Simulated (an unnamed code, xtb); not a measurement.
## BH7OSi: which of two isomers lies lower

Structure a is `[OH2+][BH2-][SiH3]`, a singlet and structure b is `[BH3-][SiH2][OH2+]`, a singlet. Both are isolated molecules in the gas phase, relaxed with PBE0-D4/def2-SVP; the shapes shown needn't be the lowest conformers.

a (Å):

```yaml
atoms:
  - { symbol: B, position_ang: [1.1129, 0.3449, -1.0478] }
  - { symbol: O, position_ang: [-0.5114, 0.3818, -0.6803] }
  - { symbol: Si, position_ang: [2.0927, 0.3602, 0.7215] }
  - { symbol: H, position_ang: [-0.7082, 1.1778, -0.1655] }
  - { symbol: H, position_ang: [-1.0163, 0.4481, -1.5030] }
  - { symbol: H, position_ang: [1.2230, -0.6811, -1.6906] }
  - { symbol: H, position_ang: [1.3025, 1.3601, -1.7015] }
  - { symbol: H, position_ang: [1.9951, -0.9025, 1.5304] }
  - { symbol: H, position_ang: [3.5532, 0.6499, 0.5395] }
  - { symbol: H, position_ang: [1.5660, 1.4467, 1.6325] }
```

b (Å):

```xyz
10

B    -0.2432    0.4077   -0.5189
O     2.3807    1.2418   -0.2146
Si    1.4505   -0.4649   -0.0287
H    -0.4790    1.1202    0.4562
H     0.2100    1.0969   -1.4626
H    -1.1867   -0.2626   -0.8882
H     2.3505   -1.2682   -0.9176
H     1.9406   -0.7512    1.3630
H     2.4948    1.7139    0.6239
H     1.6357    1.6871   -0.6949
```

Task: Estimate E(b) − E(a) at the level CCSD(T)/def2-TZVP.

Result: Calculated at CCSD(T)/def2-TZVP: E(b) − E(a) = +30.2 kJ/mol, so structure a lies lower.

Level by level:

```csv
level,geometry,E(b) − E(a) (kJ/mol),departure from the last row (kJ/mol),"job, with rough time for the two"
PBE0-D4/def2-SVP,PBE0-D4/def2-SVP,+27.2,−3.0,"optimisation, 22 s"
HF/def2-TZVP,PBE0-D4/def2-SVP,+56.7,+26.6,part of the CCSD(T) run
MP2/def2-TZVP,PBE0-D4/def2-SVP,+25.6,−4.6,part of the CCSD(T) run
CCSD(T)/def2-TZVP,PBE0-D4/def2-SVP,+30.2,,"single point, 25 s"
```

As drawn, b has 1 O–Si, 1 B–H in place of 1 B–O, 1 Si–H.

None of the levels shown reverses the order. The largest departure from CCSD(T)/def2-TZVP is that of HF/def2-TZVP, 26.6 kJ/mol. Levels run at GFN2-xTB geometries aren't shown.

With harmonic frequencies from PBE0-D4/def2-SVP (ideal gas, rigid rotor, one conformer each, 298.15 K, 1 atm): on the last row, ΔE + ΔZPE = +27.8, ΔH = +27.2, ΔG = +29.8 kJ/mol.

The correlated steps freeze 7 core orbitals. Run with the unnamed code; the last row on 2 threads of Arm Neoverse V2 on a shared host.
